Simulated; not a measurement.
Born–Oppenheimer molecular dynamics of BH$_{7}$NP (10 atoms, charge 0, multiplicity 1). It starts at the highest image of a converged band. Of that band: Neighbouring images differ by up to 1.5 eV, so the band resolves the path poorly. A vibrational analysis at the climbing image gives one clearly imaginary mode, 1153i cm⁻¹: a first-order saddle point.

Theory: RKS revPBE-D4/6-31G*.

| Item | Value |
| --- | --- |
| ensemble | NVE (velocity Verlet) |
| time step | 0.5 fs |
| steps asked | 200 |
| starting velocities drawn for | 100 K |
| seed | 6458 |

First frame:

```xyz
10
Properties=species:S:1:pos:R:3
B 0.034 0.199 0.364
N -0.029 -0.250 1.849
H -0.797 -0.841 2.163
H 0.837 -0.406 2.363
H 1.148 0.312 -0.089
H -0.856 -0.223 -0.335
P -0.544 2.352 0.344
H -1.781 2.523 1.053
H 0.250 3.075 1.299
H -0.352 1.117 1.515
```

(1) What does the run give?

(2) What happens to the structure?

(3) How do temperature and energy run in time?

Answers

(1) The run went to its last step.

| Item | Value |
| --- | --- |
| steps done | 200 |
| time covered | 100 fs |
| mean temperature over the second half | 1434 K |
| spread of the potential energy over the second half | 1.4 meV per atom |
| mean potential energy of the second half above the start | -137.9 meV per atom |

The conserved energy stayed within 0.13 meV per atom of its start (net change 0.1 meV per atom), so the integration is sound. The kinetic energy rose, since the run started high on the potential surface and went downhill. It ends in pieces (BH4N + H3P), so much of that is their flight and rotation, not heat. A run of 0.1 ps of so small a system gives no equilibrium averages. The orbitals stay closed-shell, which can raise the energy where a bond breaks towards radicals; this wasn't checked here.

(2) Between its relaxed ends the band would form B1–P7, N2–H10 and break P7–H10. These pairs go: B1–P7 2.23 → 5.26 Å, N2–H10 1.44 → 6.42 Å, P7–H10 1.71 → 1.42 Å. In the last frame they stand as before the step (other bonds may differ from the relaxed reactants and products). It ends as BH4N + H3P. Pairs count as bonded within 1.25 times the sum of covalent radii (0.12 Å more for H–H). Another seed would give other details.

(3) 
| time (fs) | T (K) | potential energy less start (eV) | conserved less start (meV/atom) |
| --- | --- | --- | --- |
| 0 | 100 | 0.000 | 0.00 |
| 8 | 81 | 0.020 | 0.06 |
| 16 | 219 | -0.122 | 0.11 |
| 24 | 646 | -0.564 | 0.04 |
| 32 | 1189 | -1.126 | -0.02 |
| 40 | 1379 | -1.322 | 0.07 |
| 48 | 1374 | -1.316 | 0.11 |
| 56 | 1442 | -1.387 | 0.02 |
| 64 | 1441 | -1.386 | 0.03 |
| 72 | 1427 | -1.371 | 0.10 |
| 80 | 1428 | -1.372 | 0.07 |
| 88 | 1454 | -1.400 | 0.00 |
| 96 | 1449 | -1.395 | 0.05 |

The run took 6 min on 1 thread of Arm Neoverse V1 (shared host), peak memory 0.11 GiB.
